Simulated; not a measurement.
Relaxation of C3H2O (6 atoms, charge 0, multiplicity 1), to a largest force component of 0.02 eV/Å in at most 40 steps.

Level of theory: RKS PBE-D4/def2-SVP.

```xyz
6
Properties=species:S:1:pos:R:3
C -0.356 0.928 -0.098
C 0.078 -0.229 0.019
C 0.498 -1.332 0.126
O 1.044 -2.407 0.254
H -0.548 1.401 -1.110
H -0.674 1.575 0.761
```

Where does it end, and by what steps?

The forces met the threshold. The force dipped under the threshold on the way, but the program's further checks kept it going. After 19 steps the energy has fallen by 0.854 eV; C2 moved furthest, 0.29 Å. The start is strongly strained (largest force component 11 eV/Å).

```
step  energy less start (eV)  largest force component (eV/Å)  accepted
   0                  0.0000                          10.815       yes
   1                 -0.5737                           2.731       yes
   2                 -0.7406                           1.316       yes
   3                 -0.7979                           1.120       yes
   4                 -0.8407                           0.144       yes
   5                 -0.8415                           0.111       yes
   6                 -0.8425                           0.009       yes
   7                 -0.8425                           0.009       yes
   8                 -0.8425                           0.011       yes
   9                 -0.8425                           0.011       yes
  10                 -0.8425                           0.013       yes
  11                 -0.8425                           0.029       yes
  12                 -0.8426                           0.098       yes
  13                 -0.8428                           0.223       yes
  14                 -0.8424                           0.296        no
  15                 -0.8436                           0.200       yes
  16                 -0.8461                           0.118       yes
  17                 -0.8482                           0.358       yes
  18                 -0.8539                           0.057       yes
  19                 -0.8539                           0.005       yes
```

```xyz
6
Properties=species:S:1:pos:R:3
C -0.406 0.985 -0.072
C 0.079 -0.200 0.308
C 0.578 -1.388 0.099
O 1.034 -2.480 0.087
H -0.506 1.280 -1.136
H -0.737 1.740 0.667
```

Run time: 21 s on 1 CPU thread of a shared host.
